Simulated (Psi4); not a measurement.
**[PO2]+ (SMILES O=[P+]=O): a chain of runs**

Wanted: a geometry optimisation (M06-2X/STO-3G), then vibrational wavenumbers, then the energy (CCSD(T)/def2-TZVP) of [PO2]+. 

Program for the calculation: Psi4 1.11.

## Step 1: The molecule

[PO2]+: 3 atoms, total charge +1, spin state singlet. As SMILES, `O=[P+]=O`. The shape is that of a GFN2-xTB optimisation. The run starts from this shape.

Bond lengths: O1–P2 1.407 Å, P2–O3 1.408 Å. Angles: O1–P2–O3 179.9°.

## Step 2: A structure relaxation at M06-2X/STO-3G (density fitting) (run 1)

Contents of job.dat:

```
memory 1600 mb

molecule molecule1 {
  1 1
  O      0.792290     1.025900     0.548180
  P      0.000230    -0.000210     0.000340
  O     -0.792520    -1.025690    -0.548520
  symmetry c1
}

set basis STO-3G
set reference rks
set geom_maxiter 60

E, wfn = opt('m06-2x', return_wfn=True)
```

On the command line:

```sh
$ psi4 job.dat job.out -n 1
```

job.out:

```text
[...]
  Running in c1 symmetry.
[...]
  Nuclear repulsion =  102.269076955648416
[...]
  Multiplicity = 1
[...]
  Nalpha       = 15
  Nbeta        = 15
[...]
    Number of basis functions: 19
[...]
   @DF-RKS iter   1:  -485.13926569040223   -8.89069e-02   3.06030e-02 DIIS/ADIIS
[...]
   @DF-RKS iter   6:  -485.45052290018447   -1.58593e-11   5.81961e-09 DIIS
[...]
  @DF-RKS Final Energy:  -485.45052290018447
   => Energetics <=
    Nuclear Repulsion Energy =             93.7036067913409738
    One-Electron Energy =                -848.3527979800282992
    Two-Electron Energy =                 288.2719476097128108
    DFT Exchange-Correlation Energy =     -19.0732793212099061
    Empirical Dispersion Energy =           0.0000000000000000
    VV10 Nonlocal Energy =                  0.0000000000000000
    Total Energy =                       -485.4505229001844668
[...]
 Multipole Moments:
 ------------------------------------------------------------------------------------
     Multipole            Electronic (a.u.)      Nuclear  (a.u.)        Total (a.u.)
 ------------------------------------------------------------------------------------
 L = 1.  Multiply by 2.5417464519 to convert [e a0] to [Debye]
 Dipole X            :         -0.0005252            0.0001884           -0.0003368
 Dipole Y            :         -0.0004601            0.0001633           -0.0002968
 Dipole Z            :         -0.0000000            0.0000000           -0.0000000
 Magnitude           :                                                    0.0004489
[...]
  -Total Gradient:
     Atom            X                  Y                   Z
    ------   -----------------  -----------------  -----------------
       1        0.000029246947    -0.000024203076    -0.000000000000
       2       -0.000008523055     0.000006314946    -0.000000000000
       3       -0.000013519309     0.000024063045     0.000000000000
[...]
    Final optimized geometry and variables:
    Molecular point group: c1
    Full point group: Cs
    Geometry (in Angstrom), charge = 1, multiplicity = 1:
    O           -1.018561093784     1.149810864178    -0.000000000000
    P           -0.000202733404    -0.000175738279    -0.000000000000
    O            1.018953682076    -1.149470551287     0.000000000000
    Psi4 run time: 0:00:07.49
[...]
```

Standard output:

```text
Optimizer: Optimization complete!
```

Run time: 8.4 s. Hardware: 1 thread of INTEL XEON PLATINUM 8581C at 2.30GHz (Emerald Rapids), shared host; peak memory 0.3 GiB.

Step by step:

```
step  energy from the first frame kept (eV)  largest force (eV/Å)
   0                                 0.0000               10.5076
   1                                -1.0995                2.7186
   2                                -1.2016                0.7135
   3                                -1.2095                0.1999
   4                                -1.2102                0.0574
   5                                -1.2102                0.0167
   6                                -1.2102                0.0020
```

After the run. Bond lengths: O1–P2 1.536 Å, P2–O3 1.536 Å. Angles: O1–P2–O3 180.0°.

## Step 3: The harmonic vibrations at M06-2X/STO-3G (density fitting) (run 2)

Contents of calc.py:

```python
import psi4

psi4.set_memory('1600 MB')
psi4.set_num_threads(1)
psi4.core.set_output_file('run.log', False)

m = psi4.geometry("""
1 1
O      0.00000000     0.00000000    -2.90276673
P      0.00000000     0.00000000    -0.00000756
O      0.00000000     0.00000000     2.90277240
units au
symmetry c1
""")

psi4.set_options({
    'basis': 'STO-3G',
    't': 298.15,
    'rotational_symmetry_number': 2,
})

result, w = psi4.frequency("M06-2X", return_wfn=True)
print(f'total energy {result:.8f} hartree = {result * 27.211386:.5f} eV')
print('wavenumbers / cm^-1:', w.frequencies().np.round(1))
for k in ('ZPVE', 'ENTHALPY', 'GIBBS FREE ENERGY'):
    print(f'{k}: {psi4.variable(k):.8f} Eh')
```

On the command line:

```sh
$ python calc.py
```

run.log:

```text
[...]
  Running in c1 symmetry.
[...]
  Nuclear repulsion =   93.703614397334277
[...]
  Multiplicity = 1
[...]
  Nalpha       = 15
  Nbeta        = 15
[...]
    Number of basis functions: 19
[...]
   @DF-RKS iter   1:  -485.12205387215641   -5.29607e-01   3.42371e-02 DIIS/ADIIS
[...]
   @DF-RKS iter  11:  -485.45052199682607   -6.82121e-13   8.15752e-10 DIIS
[...]
  @DF-RKS Final Energy:  -485.45052199682607
   => Energetics <=
    Nuclear Repulsion Energy =             93.7200139856115868
    One-Electron Energy =                -848.3834104312593354
    Two-Electron Energy =                 288.2862613386442945
    DFT Exchange-Correlation Energy =     -19.0733868898225971
    Empirical Dispersion Energy =           0.0000000000000000
    VV10 Nonlocal Energy =                  0.0000000000000000
    Total Energy =                       -485.4505219968260690
[...]
 Multipole Moments:
 ------------------------------------------------------------------------------------
     Multipole            Electronic (a.u.)      Nuclear  (a.u.)        Total (a.u.)
 ------------------------------------------------------------------------------------
 L = 1.  Multiply by 2.5417464519 to convert [e a0] to [Debye]
 Dipole X            :         -0.0000000            0.0000000           -0.0000000
 Dipole Y            :         -0.0000000            0.0000000           -0.0000000
 Dipole Z            :          0.0003820           -0.0002552            0.0001268
 Magnitude           :                                                    0.0001268
[...]
  -Total Gradient:
     Atom            X                  Y                   Z
    ------   -----------------  -----------------  -----------------
       1       -0.000000000000    -0.000000000000    -0.000159500399
       2       -0.000000000000     0.000000000000     0.000978285413
       3        0.000000000000     0.000000000000    -0.000833417126
[...]
  ==> Harmonic Vibrational Analysis <==
[...]
  Freq [cm^-1]                 107.4951            107.4951            993.7541
[...]
  IR activ [km/mol]            12.5383             12.5383              0.0000
[...]
  Freq [cm^-1]                1271.6035
[...]
  IR activ [km/mol]             0.9559
[...]
  Total E_0, Enthalpy at 0 [K]                                                         -485.44487226 [Eh]
[...]
  Total H, Enthalpy at  298.15 [K]                                                     -485.44007657 [Eh]
[...]
  Total G, Gibbs energy at  298.15 [K]                                                 -485.46824294 [Eh]
[...]
```

The script printed:

```text
Warning: used thermodynamics relations inappropriate for low-frequency modes: ['107.4951' '107.4951']
total energy -485.45052291 hartree = -13209.78156 eV
wavenumbers / cm^-1: [ 107.5  107.5  993.8 1271.6]
ZPVE: 0.00565065 Eh
ENTHALPY: -485.44007657 Eh
GIBBS FREE ENERGY: -485.46824294 Eh
```

Run time: 18 s. Hardware: 1 thread of INTEL XEON PLATINUM 8581C at 2.30GHz (Emerald Rapids), shared host; peak memory 0.29 GiB.

## Step 4: The energy at CCSD(T)/def2-TZVP (run 3)

Contents of calc.dat:

```
memory 1600 mb

molecule {
  1 1
  O      0.864794     1.119679     0.598382
  P      0.000157    -0.000221     0.000260
  O     -0.864884    -1.119447    -0.598568
  symmetry c1
}

set globals {
  scf_type pk
  num_frozen_docc 7
}

energy('ccsd(t)/def2-TZVP')
```

On the command line:

```sh
$ psi4 -i calc.dat -o calc.out -n 1
```

calc.out:

```text
[...]
  Running in c1 symmetry.
[...]
  Nuclear repulsion =   93.703611551250390
[...]
  Multiplicity = 1
[...]
  Nalpha       = 15
  Nbeta        = 15
[...]
    Number of basis functions: 99
[...]
   @RHF iter   1:  -489.88553960370405   -4.12720e-01   6.55473e-03 DIIS/ADIIS
[...]
   @RHF iter  12:  -490.09524747009556   -1.42109e-12   8.30615e-10 DIIS
[...]
    Orbital Energies [Eh]
    ---------------------
    Doubly Occupied:
       1A    -80.488243     2A    -20.972363     3A    -20.972339
       4A     -8.011706     5A     -5.908345     6A     -5.908345
       7A     -5.902822     8A     -1.696427     9A     -1.657920
      10A     -1.061733    11A     -0.913662    12A     -0.901572
      13A     -0.901572    14A     -0.839137    15A     -0.839137
[...]
  @RHF Final Energy:  -490.09524747009556
   => Energetics <=
    Nuclear Repulsion Energy =             93.7036115512503898
    One-Electron Energy =                -853.6470720420484213
    Two-Electron Energy =                 269.8482130207025307
    Total Energy =                       -490.0952474700955577
[...]
 Multipole Moments:
 ------------------------------------------------------------------------------------
     Multipole            Electronic (a.u.)      Nuclear  (a.u.)        Total (a.u.)
 ------------------------------------------------------------------------------------
 L = 1.  Multiply by 2.5417464519 to convert [e a0] to [Debye]
 Dipole X            :         -0.0009761            0.0001884           -0.0007877
 Dipole Y            :         -0.0008557            0.0001634           -0.0006923
 Dipole Z            :         -0.0000000           -0.0000000           -0.0000000
 Magnitude           :                                                    0.0010487
[...]
      * MP2 total energy                      = -490.742751967451113
[...]
      * CCSD total energy                     = -490.716227204151892
[...]
      * CCSD(T) total energy                  = -490.757989877542627
[...]
```

Run time: 22 s. Hardware: 1 thread of INTEL XEON PLATINUM 8581C at 2.30GHz (Emerald Rapids), shared host; peak memory 0.95 GiB.

## Step 5: What came out

| quantity | value |
| --- | --- |
| run 1, M06-2X/STO-3G: total energy at the end | -485.45052 Eh |
| run 1, M06-2X/STO-3G: HOMO energy | -16.41 eV |
| run 1, M06-2X/STO-3G: LUMO energy | -7.78 eV |
| run 1, M06-2X/STO-3G: HOMO–LUMO gap | 8.62 eV |
| run 2, M06-2X/STO-3G: lowest harmonic wavenumber | 108 cm⁻¹ |
| run 2, M06-2X/STO-3G: highest harmonic wavenumber | 1272 cm⁻¹ |
| run 2, M06-2X/STO-3G: zero-point energy | 14.8 kJ/mol |
| run 2, M06-2X/STO-3G: ideal-gas entropy at 298.15 K (symmetry number 2 as used) | 59.3 cal/(mol K) |
| run 3, CCSD(T)/def2-TZVP: total energy | -490.75799 Eh |
| run 3, CCSD(T)/def2-TZVP: HOMO energy (Hartree–Fock orbitals) | -22.83 eV |
| run 3, CCSD(T)/def2-TZVP: LUMO energy (Hartree–Fock orbitals) | -8.89 eV |
| run 3, CCSD(T)/def2-TZVP: HOMO–LUMO gap (Hartree–Fock orbitals) | 13.94 eV |
| run 3, CCSD(T)/def2-TZVP: correlation energy (7 core orbitals frozen) | -662.7 mEh |
| run 3, CCSD(T)/def2-TZVP: (T) correction | -41.76 mEh |
| run 3, CCSD(T)/def2-TZVP: T1 diagnostic | 0.033 |

**Reading.** The optimisation (run 1, M06-2X/STO-3G) took 7 steps and changed the energy by -1.210 eV. All 4 modes are real, so the shape is a minimum at this level. The T1 diagnostic (run 3, CCSD(T)/def2-TZVP) of 0.033 is above the customary mark for such species, so a single reference may not serve. The triples (run 3, CCSD(T)/def2-TZVP) make up 6.3 % of the correlation energy.
